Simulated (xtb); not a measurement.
xtb input:

```bash
xtb mol.xyz --gfn 2 --sp --chrg 1 --uhf 2
```
mol.xyz:
```
2

Cl    -0.00000000    -0.00000000    -0.47382943
O      0.00000000     0.00000000     1.00688754
```

What final total energy does it print?

-7.86329 Eh (GFN2-xTB).
